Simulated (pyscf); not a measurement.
[H₃C–Al–Cl]• (SMILES [CH3][Al][Cl]) + H₂ (SMILES [H][H]) -> HCl (SMILES Cl) + [H₃C–AlH]• (SMILES [CH3][AlH]) (four-centre exchange; doublet surface; Al–Cl, H–H broken, Cl–H, Al–H formed). Single points on ωB97X-D3(BJ)/def2-SVP structures (PySCF, gas phase). Energies in eV from the separated reactants.

| level | barrier | reaction energy |
|---|---|---|
| ωB97X-D3(BJ)/def2-TZVP | [?] | [?] |
| PBE/def2-TZVP | 1.29 | +1.65 |
| r²SCAN/def2-TZVP | [?] | +1.75 |
| B3LYP-D3(BJ)/def2-TZVP | 1.51 | +1.69 |
| M06-2X/def2-TZVP | 1.61 | +1.81 |
| ωB97M-D3(BJ)/def2-TZVP | 1.53 | +1.66 |

Task: Some entries are withheld; supply them.

Result: 
- ωB97X-D3(BJ)/def2-TZVP, barrier: 1.58
- ωB97X-D3(BJ)/def2-TZVP, reaction energy: +1.76
- r²SCAN/def2-TZVP, barrier: 1.39

On the product side the descent ends in a complex, 0.28 eV under the separated species and 0.10 eV under the saddle at ωB97X-D3(BJ)/def2-TZVP. At ωB97X-D3(BJ)/def2-TZVP, B3LYP-D3(BJ), M06-2X, ωB97M-D3(BJ) the saddle lies under the separated products, which points to a path from their complex (located at ωB97X-D3(BJ) alone), and parting the products costs more than the saddle. At PBE, r²SCAN this geometry lies further under the separated products. These are single points on another level's saddle, without the complex located at these levels, so they don't tell whether a reverse barrier from the complex remains. One saddle was located; it need not be the lowest between these sides.
